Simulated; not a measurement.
We consider fcc Rh, described by HSE06 (PAW).

An unreconstructed slab of the (111) face, at its r²SCAN geometry and not relaxed again under HSE06 (forces up to 0.20 eV/Å remain), has 6 atoms, two equal faces of 6.258 Å² each and an energy of -38426.2456 eV. A bulk cell of 3 atoms with the same orientation and in-plane k mesh has -19213.9982 eV. Energies are extrapolated to zero smearing. Both runs are non-magnetic, as real Rh is; HSE06 itself can favour a false ferromagnetic state in this metal, which was not tried here.

Settings: plane-wave cutoff 500 eV, k mesh 12×12×1 for the slab and 12×12×4 for the bulk cell (along the axes of each cell as run), Fermi–Dirac smearing 0.1 eV, scalar-relativistic PAW data made under PBE.

Worked out: γ = (E_slab − N E_bulk per atom)/2A = [-38426.2456 − 6 × (-19213.9982/3)]/(2 × 6.258) = 0.1399 eV/Å². With 16.022 J/m² per eV/Å² this is 2.24 J/m², or 0.88 eV per surface cell and face.

Note: exact exchange on metals is sensitive to the k mesh and can open a false gap; the run warned that the count of filled bands differs between k points; the run warned that its SCF threshold was loose for the stress; the run warned that its exchange threshold was loose for the stress.
